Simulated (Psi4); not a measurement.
**CCSD(T)/6-31G (sweep point 3) run of HF (hydrogen fluoride)**

Aim: the vertical ionisation energy of HF (hydrogen fluoride) at CCSD(T)/6-31G (sweep point 3), from 2 runs. The job is set up through a Python script.

Program for the calculation: Psi4 1.11.

**1. The system as given**

The species is HF (2 atoms), meant as a singlet with charge 0. As SMILES, `F`. The shape is that of a PBE0-D4/def2-TZVP optimisation.

Bond lengths: F1–H2 0.920 Å.

**2. A single-point energy at CCSD(T)/6-31G (sweep point 3)**

File run.py:

```python
import psi4

psi4.set_memory(1600000000)
psi4.set_num_threads(1)
psi4.core.set_output_file('output.dat', False)

m = psi4.geometry("""
F     -0.390000     0.144600    -0.196400
H      0.390000    -0.144600     0.196400
symmetry c1
""")

options = {'basis': '6-31G', 'reference': 'rhf', 'puream': True, 'scf_type': 'pk', 'num_frozen_docc': 1}
psi4.set_options(options)

E, wfn = psi4.energy("ccsd(t)", molecule=m, return_wfn=True)
print(f'total energy {E:.8f} hartree = {E * 27.211386:.5f} eV')
```

Command:

```sh
python run.py
```

output.dat:

```text
[...]
  Running in c1 symmetry.
[...]
  Nuclear repulsion =    5.176952311050555
[...]
  Multiplicity = 1
[...]
  Nalpha       = 5
  Nbeta        = 5
[...]
    Number of basis functions: 11
[...]
   @RHF iter   1:   -99.94494187829076   -3.25068e-01   2.72842e-02 DIIS/ADIIS
[...]
   @RHF iter   9:   -99.98342462352888    4.26326e-14   7.29975e-10 DIIS
[...]
    Orbital Energies [Eh]
    ---------------------
    Doubly Occupied:
       1A    -26.275846     2A     -1.588499     3A     -0.737848
       4A     -0.630775     5A     -0.630775
[...]
  @RHF Final Energy:   -99.98342462352888
   => Energetics <=
    Nuclear Repulsion Energy =              5.1769523110505551
    One-Electron Energy =                -150.5932691039076872
    Two-Electron Energy =                  45.4328921693282695
    Total Energy =                        -99.9834246235288759
[...]
 Multipole Moments:
 ------------------------------------------------------------------------------------
     Multipole            Electronic (a.u.)      Nuclear  (a.u.)        Total (a.u.)
 ------------------------------------------------------------------------------------
 L = 1.  Multiply by 2.5417464519 to convert [e a0] to [Debye]
 Dipole X            :         -0.0000000           -0.0000000           -0.0000000
 Dipole Y            :          0.0000000            0.0000000            0.0000000
 Dipole Z            :          0.0421351            0.8627082            0.9048433
 Magnitude           :                                                    0.9048433
[...]
      * MP2 total energy                      = -100.111257119301783
[...]
      * CCSD total energy                     = -100.113951073572224
[...]
      * CCSD(T) total energy                  = -100.114572858543937
```

The script printed:

```text
total energy -100.11457286 hartree = -2724.25629 eV
```

Wall time 2.3 s (1 thread of AMD EPYC 9R45 (Zen 5), shared host); peak memory 0.19 GiB.

**3. The doublet cation at the same level**

File calc.py:

```python
import psi4

psi4.set_memory(1600000000)
psi4.set_num_threads(1)
psi4.core.set_output_file('output.dat', False)

geom = psi4.geometry("""
1 2
F     -0.390000     0.144600    -0.196400
H      0.390000    -0.144600     0.196400
symmetry c1
""")

psi4.set_options({
    'basis': '6-31G',
    'reference': 'uhf',
    'puream': True,
    'scf_type': 'pk',
    'num_frozen_docc': 1,
    'maxiter': 150,
})

e = psi4.energy('ccsd(t)')
print('E =', round(e, 9))
for k, v in sorted(psi4.core.scalar_variables().items()):
    print(f'{k:45s} {v:18.10f}')
```

Command:

```sh
python calc.py
```

output.dat:

```text
[...]
  Running in c1 symmetry.
[...]
  Nuclear repulsion =    5.176952311050555
[...]
  Multiplicity = 2
[...]
  Nalpha       = 5
  Nbeta        = 4
[...]
    Number of basis functions: 11
[...]
   @UHF iter   1:   -99.41206848790902    2.07806e-01   3.28370e-02 ADIIS/DIIS
[...]
   @UHF iter  11:   -99.46005864474982   -1.13687e-13   6.94629e-10 DIIS
[...]
   @S^2 Observed:                7.524236980E-01
[...]
    Orbital Energies [Eh]
    ---------------------
    Alpha Occupied:
       1A    -26.991343     2A     -2.275665     3A     -1.381985
       4A     -1.369830     5A     -1.276641
    Alpha Virtual:
       6A     -0.178198     7A      0.632354     8A      0.878826
       9A      0.943464    10A      1.061839    11A      1.446871
    Beta Occupied:
       1A    -26.937407     2A     -2.084715     3A     -1.308099
       4A     -1.214747
[...]
  @UHF Final Energy:   -99.46005864474982
   => Energetics <=
    Nuclear Repulsion Energy =              5.1769523110505551
    One-Electron Energy =                -144.4335888133039703
    Two-Electron Energy =                  39.7965778575036069
    Total Energy =                        -99.4600586447498216
  UHF NO Occupations:
  HONO-2 :    3  A 1.9998120
  HONO-1 :    4  A 1.9991103
[...]
 Multipole Moments:
 ------------------------------------------------------------------------------------
     Multipole            Electronic (a.u.)      Nuclear  (a.u.)        Total (a.u.)
 ------------------------------------------------------------------------------------
 L = 1.  Multiply by 2.5417464519 to convert [e a0] to [Debye]
 Dipole X            :         -0.0000000           -0.0000000           -0.0000000
 Dipole Y            :         -0.0000000            0.0000000           -0.0000000
 Dipole Z            :          0.2153188            0.8627082            1.0780270
 Magnitude           :                                                    1.0780270
[...]
      * MP2 total energy                      =  -99.544024233970063
[...]
      * CCSD total energy                     =  -99.551658512957530
[...]
      * CCSD(T) total energy                     =  -99.552289590706820
```

Wall time 2.9 s (1 thread of AMD EPYC 9R45 (Zen 5), shared host); peak memory 0.19 GiB.

**4. What came out**

Level: CCSD(T)/6-31G (sweep point 3), 1 core orbital frozen.

| quantity | value |
| --- | --- |
| singlet HF: total energy | -100.11457 Eh |
| singlet HF: HOMO energy (Hartree–Fock orbitals) | -17.16 eV |
| singlet HF: LUMO energy (Hartree–Fock orbitals) | 5.68 eV |
| singlet HF: HOMO–LUMO gap (Hartree–Fock orbitals) | 22.85 eV |
| singlet HF: correlation energy (1 core orbital frozen) | -131.1 mEh |
| singlet HF: (T) correction | -0.62 mEh |
| singlet HF: T1 diagnostic | 0.006 |
| doublet cation: total energy | -99.55229 Eh |
| doublet cation: HOMO energy (Hartree–Fock orbitals) (highest over α and β) | -33.05 eV |
| doublet cation: LUMO energy (Hartree–Fock orbitals) (lowest over α and β) | -11.76 eV |
| doublet cation: correlation energy (1 core orbital frozen) | -92.2 mEh |
| doublet cation: (T) correction | -0.63 mEh |
| doublet cation: ⟨S²⟩ of the reference determinant | 0.752 |
| doublet cation: T1 diagnostic | 0.009 |
| vertical ionisation energy (to the doublet cation) | 15.301 eV |

The vertical ionisation energy comes to 15.30 eV (353 kcal/mol). The triples (singlet HF) make up 0.5 % of the correlation energy. The triples (doublet cation) make up 0.7 % of the correlation energy.
